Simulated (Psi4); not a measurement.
# BP86/cc-pVDZ (sweep point 6) run of CH4Si (SMILES C=[SiH2])

Aim: the vertical singlet–triplet gap of CH4Si at BP86/cc-pVDZ (sweep point 6), from 2 runs. 

The results are computed with Psi4 1.11.

4 further runs of the same task are left out: 4 set aside as unsound or not needed.

### 1 The structure to begin with

CH4Si has 6 atoms, charge 0, and is taken as a singlet. As SMILES, `C=[SiH2]`. Geometry: relaxed at GFN2-xTB.

Bond lengths: C1–Si2 1.748 Å, C1–H3 1.077 Å, C1–H4 1.077 Å, Si2–H5 1.458 Å, Si2–H6 1.458 Å. Angles: C1–Si2–H5 124.5°, C1–Si2–H6 124.6°, Si2–C1–H3 122.4°, Si2–C1–H4 122.5°, H5–Si2–H6 110.9°, H3–C1–H4 115.0°.

### 2 A single-point energy at BP86/cc-pVDZ (sweep point 6)

ch4si.inp

```
memory 1600 mb

molecule m {
  C     -1.39592179    -1.03398255    -0.50096640
  Si     1.15513289     0.85370267     0.41245162
  H     -2.66169814    -1.88331995     0.84684297
  H     -1.81965508    -1.43271476    -2.45048345
  H      1.80087120     1.44747352     3.02497909
  H      2.92127092     2.04884106    -1.33282384
  units bohr
  symmetry c1
}

set {
  basis cc-pVDZ
  reference rks
  puream true
  scf_type pk
  dft_radial_points 99
  dft_spherical_points 590
}

e, wfn = energy("bp86", return_wfn=True)
```

Command:

```bash
$ psi4 -n 1 ch4si.inp ch4si.out
```

ch4si.out:

```text
[...]
  Running in c1 symmetry.
[...]
  Nuclear repulsion =   50.789467330722800
[...]
  Multiplicity = 1
[...]
  Nalpha       = 12
  Nbeta        = 12
[...]
    Number of basis functions: 52
[...]
   @RKS iter   1:  -329.50891840575144    3.02167e-02   1.65898e-02 ADIIS/DIIS
[...]
   @RKS iter   9:  -329.95965260534030    2.16232e-10   1.03782e-07 DIIS
[...]
    Orbital Energies [Eh]
    ---------------------
    Doubly Occupied:
       1A    -65.476006     2A     -9.910944     3A     -5.070781
       4A     -3.483984     5A     -3.481394     6A     -3.479702
       7A     -0.609879     8A     -0.467300     9A     -0.377577
      10A     -0.323546    11A     -0.317376    12A     -0.204889
[...]
  @RKS Final Energy:  -329.95965260534030
   => Energetics <=
    Nuclear Repulsion Energy =             50.7894673307228004
    One-Electron Energy =                -555.2916342723086700
    Two-Electron Energy =                 202.3292669410695908
    DFT Exchange-Correlation Energy =     -27.7867526048240379
    Empirical Dispersion Energy =           0.0000000000000000
    VV10 Nonlocal Energy =                  0.0000000000000000
    Total Energy =                       -329.9596526053402954
[...]
 Multipole Moments:
 ------------------------------------------------------------------------------------
     Multipole            Electronic (a.u.)      Nuclear  (a.u.)        Total (a.u.)
 ------------------------------------------------------------------------------------
 L = 1.  Multiply by 2.5417464519 to convert [e a0] to [Debye]
 Dipole X            :          0.7085202           -0.5841856            0.1243345
 Dipole Y            :          0.5215644           -0.4294313            0.0921331
 Dipole Z            :          0.2503241           -0.2060642            0.0442599
 Magnitude           :                                                    0.1609550
[...]
```

Wall time 6 s (1 thread of AMD EPYC 9R45 (Zen 5), shared host); peak memory 0.82 GiB.

### 3 The triplet

job.dat

```
memory 1.6 GB

molecule {
  0 3
  C     -1.39592179    -1.03398255    -0.50096640
  Si     1.15513289     0.85370267     0.41245162
  H     -2.66169814    -1.88331995     0.84684297
  H     -1.81965508    -1.43271476    -2.45048345
  H      1.80087120     1.44747352     3.02497909
  H      2.92127092     2.04884106    -1.33282384
  units bohr
  symmetry c1
}

set {
  basis cc-pVDZ
  reference uks
  puream true
  scf_type pk
  dft_radial_points 99
  dft_spherical_points 590
  maxiter 150
}

result = energy("bp86")
```

Command:

```bash
$ psi4 -n 1 job.dat job.out
```

job.out:

```text
[...]
  Running in c1 symmetry.
[...]
  Nuclear repulsion =   50.789467330722800
[...]
  Multiplicity = 3
[...]
  Nalpha       = 13
  Nbeta        = 11
[...]
    Number of basis functions: 52
[...]
   @UKS iter   1:  -329.67123852199632   -1.32103e-01   1.06968e-02 ADIIS/DIIS
[...]
   @UKS iter   8:  -329.86420114415165   -2.71458e-08   7.52744e-07 DIIS
[...]
   @S^2 Observed:                2.007131149E+00
[...]
    Orbital Energies [Eh]
    ---------------------
    Alpha Occupied:
       1A    -65.468395     2A     -9.935460     3A     -5.065375
       4A     -3.479985     5A     -3.475089     6A     -3.474761
       7A     -0.651831     8A     -0.472686     9A     -0.403930
      10A     -0.342976    11A     -0.308618    12A     -0.261412
      13A     -0.111979
    Alpha Virtual:
      14A     -0.004730    15A      0.037132    16A      0.037954
      17A      0.101232    18A      0.113041    19A      0.202368
      20A      0.246502    21A      0.261548    22A      0.283584
      23A      0.305027    24A      0.358672    25A      0.375824
[...]
  @UKS Final Energy:  -329.86420114415165
   => Energetics <=
    Nuclear Repulsion Energy =             50.7894673307228004
    One-Electron Energy =                -555.0594420854324653
    Two-Electron Energy =                 202.2349486540199450
    DFT Exchange-Correlation Energy =     -27.8291750434619445
    Empirical Dispersion Energy =           0.0000000000000000
    VV10 Nonlocal Energy =                  0.0000000000000000
    Total Energy =                       -329.8642011441516502
[...]
 Multipole Moments:
 ------------------------------------------------------------------------------------
     Multipole            Electronic (a.u.)      Nuclear  (a.u.)        Total (a.u.)
 ------------------------------------------------------------------------------------
 L = 1.  Multiply by 2.5417464519 to convert [e a0] to [Debye]
 Dipole X            :          0.1690221           -0.5841856           -0.4151635
 Dipole Y            :          0.1231739           -0.4294313           -0.3062574
 Dipole Z            :          0.0572945           -0.2060642           -0.1487697
 Magnitude           :                                                    0.5369234
[...]
```

It took 7.8 s on 1 thread of AMD EPYC 9R45 (Zen 5), shared host; peak memory 0.82 GiB.

### 4 Results

Level: BP86/cc-pVDZ (sweep point 6).

| quantity | value |
| --- | --- |
| singlet: total energy | -329.95965 Eh |
| singlet: dipole moment | 0.41 D |
| singlet: HOMO energy | -5.58 eV |
| singlet: LUMO energy | -2.05 eV |
| singlet: HOMO–LUMO gap | 3.52 eV |
| triplet: total energy | -329.86420 Eh |
| triplet: dipole moment | 1.36 D |
| triplet: HOMO energy (highest over α and β) | -3.05 eV |
| triplet: ⟨S²⟩ | 2.007 |
| vertical energy of the triplet above the singlet | 2.597 eV |

In words: At this shape the triplet lies 2.60 eV (60 kcal/mol) above the singlet.
